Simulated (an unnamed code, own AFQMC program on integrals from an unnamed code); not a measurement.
# CH3Si (doublet): quantum Monte Carlo beside coupled cluster at distance Si1–C2 = 1.890 Å, cc-pVDZ, part 2 of 2

unnamed code, Gaussian basis, and an in-house AFQMC program on its integrals; all values are calculated; cc-pVDZ, frozen cores. Earlier steps stand in the parts before.

## 13. Phaseless AFQMC, CISD trial on UHF

It reads the integrals that the CCSD(T) run on this determinant wrote.

Launch:

```
> afqmc ham --method phaseless --trial cisd --walkers 60 --populations 1 --least-time 40 --time-step 0.005 --steps-per-block 50 --equilibration-blocks 28 --max-blocks 300 --target-error 0.0004 --factor-cut 1e-05 --start spin_pure --seed 5824 --release-times 0.24,0.51,0.99,1.62,2.4 --release-step 0.03 --release-every 4 --taylor-order 6
```

Log:

```text
orbitals 41  electrons 6 5  factors 308 of 444
reference energy -328.37424850 Eh
CCSD correlation -0.21234193 Eh in 25 cycles, weight of the determinant in the CISD state 0.8436
energy of the start -328.566979 Eh
 block  time / (1/Eh)  mean weight  energy / Eh
     1     0.250  1.0006  -328.573215
     2     0.500  0.9999  -328.580120
     3     0.750  1.0024  -328.582530
     4     1.000  0.9987  -328.586510
     5     1.250  0.9985  -328.587083
     6     1.500  1.0002  -328.589923
     7     1.750  1.0011  -328.593106
     8     2.000  1.0005  -328.591344
     9     2.250  1.0017  -328.592591
    10     2.500  1.0018  -328.587178
    17     4.250  0.9998  -328.593382
    25     6.250  1.0014  -328.597364
    33     8.250  1.0003  -328.595368
    41    10.250  0.9965  -328.596663
    49    12.250  0.9991  -328.587113
    57    14.250  0.9998  -328.596700
    65    16.250  1.0023  -328.590446
    73    18.250  1.0017  -328.595758
    81    20.250  0.9995  -328.592791
    89    22.250  1.0004  -328.592597
    97    24.250  0.9968  -328.592875
   105    26.250  0.9986  -328.586417
   113    28.250  0.9992  -328.591230
   121    30.250  1.0014  -328.595066
   129    32.250  1.0016  -328.598678
   137    34.250  0.9994  -328.587275
   145    36.250  1.0009  -328.590193
   153    38.250  1.0018  -328.588893
   161    40.250  0.9995  -328.590647
   169    42.250  1.0029  -328.593084
   177    44.250  1.0027  -328.604416
   185    46.250  0.9997  -328.599944
   193    48.250  1.0008  -328.598211
   201    50.250  0.9996  -328.593250
   209    52.250  1.0014  -328.596422
   217    54.250  0.9986  -328.599760
   225    56.250  1.0002  -328.598470
   233    58.250  0.9992  -328.594507
   241    60.250  0.9993  -328.592138
   249    62.250  0.9986  -328.592234
   257    64.250  1.0035  -328.590608
   265    66.250  0.9990  -328.592092
   273    68.250  0.9995  -328.598610
   281    70.250  1.0003  -328.586307
   289    72.250  1.0035  -328.591934
   297    74.250  0.9985  -328.595730
   305    76.250  1.0001  -328.593774
   313    78.250  1.0021  -328.589454
   321    80.250  0.9998  -328.585174
blocks merged  error / Eh  count
     1  0.000249  300
     2  0.000309  150
     4  0.000384  75
     8  0.000429  37
    16  0.000493  18
    32  0.000533  9
released: time / (1/Eh)  energy / Eh  error  mean overlap
  0.24  -328.592528  0.000553  1.0125
  0.51  -328.593118  0.000571  1.0129
  0.99  -328.593118  0.000619  1.0106
  1.62  -328.593799  0.000704  1.0064
  2.40  -328.593060  0.001329  1.0235
energy -328.592871 +/- 0.000493 Eh
```

Energy -8941.4675 ± 0.0134 eV. Caveats: constraint bias not in the error.

## 14. Phaseless AFQMC, single-determinant trial on UHF

It reads the integrals that the CCSD(T) run on this determinant wrote.

Launch:

```
> afqmc ham --method phaseless --trial hf --walkers 120 --populations 1 --least-time 40 --time-step 0.005 --steps-per-block 20 --equilibration-blocks 112 --max-blocks 600 --target-error 0.0012000000000000001 --factor-cut 1e-05 --start spin_pure --seed 6231 --taylor-order 6
```

Log:

```text
orbitals 41  electrons 6 5  factors 308 of 444
reference energy -328.37424850 Eh
CCSD correlation -0.21234193 Eh in 25 cycles, weight of the determinant in the CISD state 0.8436
energy of the start -328.375836 Eh
 block  time / (1/Eh)  mean weight  energy / Eh
     1     0.100  0.9994  -328.414677
     2     0.200  0.9987  -328.442316
     3     0.300  0.9996  -328.471766
     4     0.400  1.0015  -328.487677
     5     0.500  1.0011  -328.503634
     6     0.600  1.0012  -328.521678
     7     0.700  0.9985  -328.531233
     8     0.800  0.9998  -328.543458
     9     0.900  0.9999  -328.552007
    10     1.000  1.0005  -328.555625
    15     1.500  1.0009  -328.582022
    29     2.900  0.9999  -328.569179
    43     4.300  0.9994  -328.602855
    57     5.700  1.0016  -328.600217
    71     7.100  1.0006  -328.592380
    85     8.500  0.9999  -328.566060
    99     9.900  1.0009  -328.581677
   113    11.300  0.9995  -328.572810
   127    12.700  0.9988  -328.586992
   141    14.100  0.9990  -328.584321
   155    15.500  0.9996  -328.585451
   169    16.900  1.0004  -328.604370
   183    18.300  1.0016  -328.601348
   197    19.700  1.0016  -328.567647
   211    21.100  0.9997  -328.615958
   225    22.500  1.0004  -328.561442
   239    23.900  1.0003  -328.583964
   253    25.300  1.0023  -328.608107
   267    26.700  1.0015  -328.577155
   281    28.100  0.9999  -328.576865
   295    29.500  0.9990  -328.568293
   309    30.900  1.0016  -328.588142
   323    32.300  0.9997  -328.588229
   337    33.700  0.9989  -328.580611
   351    35.100  0.9994  -328.592831
   365    36.500  0.9984  -328.599861
   379    37.900  0.9995  -328.588425
   393    39.300  0.9998  -328.611288
   407    40.700  0.9988  -328.593984
   421    42.100  0.9993  -328.586456
   435    43.500  0.9988  -328.595717
   449    44.900  1.0019  -328.590302
   463    46.300  1.0018  -328.582254
   477    47.700  0.9988  -328.584235
   491    49.100  1.0006  -328.591865
   505    50.500  1.0006  -328.588608
   519    51.900  1.0009  -328.587691
   533    53.300  1.0014  -328.598598
   547    54.700  1.0002  -328.580122
   561    56.100  1.0026  -328.600079
   575    57.500  1.0021  -328.597029
   589    58.900  1.0016  -328.588522
blocks merged  error / Eh  count
     1  0.000598  480
     2  0.000765  240
     4  0.000974  120
     8  0.001183  60
    16  0.001195  30
    32  0.001189  15
energy -328.589691 +/- 0.001195 Eh
```

Energy -8941.3810 ± 0.0325 eV. Caveats: constraint bias not in the error.

## 15. Free-projection AFQMC, CISD trial on UHF

It reads the integrals that the CCSD(T) run on this determinant wrote.

Launch:

```
> afqmc ham --method free --trial cisd --walkers 60 --time-step 0.03 --max-blocks 80 --target-error 0.0004 --factor-cut 1e-05 --seed 9378 --times 0,0.21,0.42,0.81,1.2,1.8,2.4,3 --taylor-order 8
```

Log:

```text
orbitals 41  electrons 6 5  factors 308 of 444
reference energy -328.37424850 Eh
CCSD correlation -0.21234193 Eh in 25 cycles, weight of the determinant in the CISD state 0.8436
repeat  energy at the last time / Eh  error
    10  -328.595166  0.000875
    20  -328.595815  0.000848
    30  -328.594823  0.000854
    40  -328.594332  0.000697
    50  -328.594033  0.000588
    60  -328.594142  0.000551
    70  -328.593985  0.000484
    80  -328.594210  0.000446
time / (1/Eh)  energy / Eh  error  mean overlap
  0.00  -328.586910  0.000146  1.1872
  0.21  -328.589797  0.000172  1.1818
  0.42  -328.591493  0.000180  1.1736
  0.81  -328.592975  0.000218  1.1749
  1.20  -328.593145  0.000269  1.1975
  1.80  -328.594024  0.000304  1.1989
  2.40  -328.594534  0.000347  1.2009
  3.00  -328.594210  0.000446  1.2105
energy -328.594210 +/- 0.000446 Eh
```

Energy -8941.5040 ± 0.0121 eV. Caveats: remainder of the start not in the error; start is not spin pure.

## 16. All levels side by side

On the ROHF determinant, counted from CCSD(T) (a yardstick, not exact):

```
                                                             level  energy (eV)  from CCSD(T) (kcal/mol)  statistical error (kcal/mol)
                                                                HF   -8935.0950                  +146.37                                       
                                                               MP2   -8939.9811                   +33.69                                       
                                                              CCSD   -8941.2868                    +3.58                                       
                                                           CCSD(T)   -8941.4421                     0.00                                       
               Phaseless AFQMC, CISD trial, step 0.005, 60 walkers   -8941.4696                    -0.63                          0.24
Phaseless AFQMC, single-determinant trial, step 0.005, 120 walkers   -8941.3711                    +1.64                          0.84
          Free-projection AFQMC, CISD trial, step 0.03, 60 walkers   -8941.4859                    -1.01                          0.24
```

On the UHF determinant, counted from CCSD(T) (a yardstick, not exact):

```
                                                             level  energy (eV)  from CCSD(T) (kcal/mol)  statistical error (kcal/mol)
                                                                HF   -8935.5185                  +136.96                                       
                                                               MP2   -8939.9780                   +34.12                                       
                                                              CCSD   -8941.2966                    +3.71                                       
                                                           CCSD(T)   -8941.4574                     0.00                                       
               Phaseless AFQMC, CISD trial, step 0.005, 60 walkers   -8941.4675                    -0.23                          0.31
Phaseless AFQMC, single-determinant trial, step 0.005, 120 walkers   -8941.3810                    +1.76                          0.75
          Free-projection AFQMC, CISD trial, step 0.03, 60 walkers   -8941.5040                    -1.07                          0.28
```

The functionals' totals stand on their own zeros and serve differences with other points: PBE -8951.454 eV; r2SCAN -8955.898 eV; PBE0 -8952.533 eV; B3LYP -8957.972 eV; wB97M-V -8955.909 eV; B2PLYP -8952.517 eV.

## 17. Results

The summary covers parts 1 to 2.

| quantity | value |
| --- | --- |
| Phaseless AFQMC, CISD trial on ROHF from CCSD(T) | -0.63 ± 0.24 kcal/mol |
| Phaseless AFQMC, single-determinant trial on ROHF from CCSD(T) | +1.64 ± 0.84 kcal/mol |
| Free-projection AFQMC, CISD trial on ROHF from CCSD(T) | -1.01 ± 0.24 kcal/mol |
| Phaseless AFQMC, CISD trial on UHF from CCSD(T) | -0.23 ± 0.31 kcal/mol |
| Phaseless AFQMC, single-determinant trial on UHF from CCSD(T) | +1.76 ± 0.75 kcal/mol |
| Free-projection AFQMC, CISD trial on UHF from CCSD(T) | -1.07 ± 0.28 kcal/mol |

What this shows: On ROHF the phaseless walk with the CISD trial lies -0.63 kcal/mol from CCSD(T), within three error bars. Free projection has no constraint; at the last time it gives -1.01 ± 0.24 kcal/mol. On UHF the phaseless walk with the CISD trial lies -0.23 kcal/mol from CCSD(T), within three error bars. Free projection has no constraint; at the last time it gives -1.07 ± 0.28 kcal/mol, and from a start that isn't spin pure other spins can mix in. Error bars are statistical and leave out the constraint, the time step and what remains of the start.
